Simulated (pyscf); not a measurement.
Thermochemistry of product channels of `[O]=[Hf]([OH])[OH]` + `[NH3]` on the singlet surface, in kcal/mol, from ωB97M-D3(BJ)/def2-TZVP energies (ideal gas, 1 atm, RRHO with modes under 100 cm⁻¹ raised to 100, one conformer, R ln 2 for chiral ones without a mode under 150 cm⁻¹). PySCF, gas phase, ωB97X-D3(BJ)/def2-SVP geometries.

```json
[
 {"products": "`[NH2][Hf]([OH])([OH])[OH]`", "ΔE": "-63.3", "ΔH(298 K)": "-63.7", "ΔG(900 K)": "-40.4", "ΔG(1200 K)": "-34.0"},
 {"products": "`[NH2][Hf](=[O])[OH]` + `[OH2]`", "ΔE": "+13.7", "ΔH(298 K)": "+13.3", "ΔG(900 K)": "+13.5", "ΔG(1200 K)": "+13.4"}
]
```

These are energies of the channels, which say nothing of barriers. Elements past Kr carry the def2 core potentials, without spin-orbit coupling.
